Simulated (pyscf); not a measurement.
## Substitution at C: H₃C–InH₂ + CH₃• → H₃C–CH₃ + InH₂•

Gas phase, doublet surface, charge 0. Bonds broken: C1–In2. Bonds formed: C1–C8. Optimised with ωB97X-D3(BJ)/def2-SVP in PySCF.

Transition state (Å):

```xyz
11

C     -0.5204    -0.0061     0.3108
In    -0.1571    -1.3667    -1.6539
H      0.4340     0.5153     0.2707
H     -1.4256     0.4747    -0.0546
H     -0.5964    -0.9399     0.8748
H      1.4034    -2.1261    -1.9005
H     -1.5301    -2.0231    -2.5238
C     -0.8742     0.9412     2.1868
H     -0.8594     2.0099     1.9443
H     -0.0425     0.6153     2.8222
H     -1.8547     0.5683     2.5049
```

One imaginary mode, 1105i cm⁻¹; descent along it reached the two sides named.

```tsv
bond	change	reactant side (Å)	saddle	product side
C1–In2	breaks	2.157	2.417	3.1
C1–C8	forms	3.6	2.131	1.528
```

Electronic energies relative to the separated reactants (eV):

```csv
level,barrier,reaction energy,reverse barrier
ωB97X-D3(BJ)/def2-TZVP,1.11,-1.18,2.30
PBE/def2-TZVP,0.61,-1.38,1.99
r²SCAN/def2-TZVP,0.83,-1.21,2.04
B3LYP-D3(BJ)/def2-TZVP,0.81,-1.33,2.14
PBE0-D3(BJ)/def2-TZVP,0.86,-1.33,2.19
M06-2X/def2-TZVP,0.94,-1.43,2.37
ωB97M-D3(BJ)/def2-TZVP,1.06,-1.33,2.39
HF/def2-TZVP,1.71,-1.11,2.82
```

With ωB97M-D3(BJ)/def2-TZVP energies and thermal terms (ideal gas, 1 atm, RRHO with modes under 100 cm⁻¹ raised to 100, one conformer, R ln 2 for chiral ones without a mode under 150 cm⁻¹), in eV:

```tsv
T (K)	ΔH‡	ΔG‡	ΔH	ΔG
298	1.13	1.53	-1.17	-1.07
600	1.13	1.94	-1.23	-0.95
900	1.15	2.34	-1.27	-0.80
1200	1.18	2.73	-1.29	-0.64
```

H₃C–InH₂, whose methyl group turns almost freely, was also given R ln 2 as if it were chiral, which it is not. This makes every ΔG‡ and ΔG above too high by RT ln 2.

One saddle was located; it need not be the lowest between these sides. The angle at the attacked C is 172°. Elements past Kr carry the def2 core potentials, without spin-orbit coupling.
